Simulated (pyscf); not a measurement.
Thermochemistry of product channels of O=V(F)(F)–F + H• on the doublet surface, in kcal/mol, from ωB97M-D3(BJ)/def2-TZVP energies (ideal gas, 1 atm, RRHO with modes under 100 cm⁻¹ raised to 100, one conformer, R ln 2 for chiral ones without a mode under 150 cm⁻¹). Single points on ωB97X-D3(BJ)/def2-SVP structures (PySCF, gas phase).

```json
[
 {"products": "O=VH(F)–F + F•", "ΔE": "+57.0", "ΔH(298 K)": "+59.2", "ΔG(298 K)": "+57.2", "ΔG(600 K)": "(withheld)"},
 {"products": "[O=V(F)–F]• + HF", "ΔE": "-29.0", "ΔH(298 K)": "-25.4", "ΔG(298 K)": "-29.9", "ΔG(600 K)": "(withheld)"}
]
```

Complete the blanks.


- O=VH(F)–F + F•, ΔG(600 K): +55.3
- [O=V(F)–F]• + HF, ΔG(600 K): -34.2

These are energies of the channels, which say nothing of barriers. The structure of [O=V(F)–F]• keeps one small imaginary mode (29i cm⁻¹), so it is not a confirmed minimum, and the ΔH and ΔG of its channel are less certain. Left out: orbital degeneracy and the spin-orbit lowering of F. Open-shell species with a d-block atom are single-reference here; other states, and whether the spin sits on metal or ligand, were not checked.
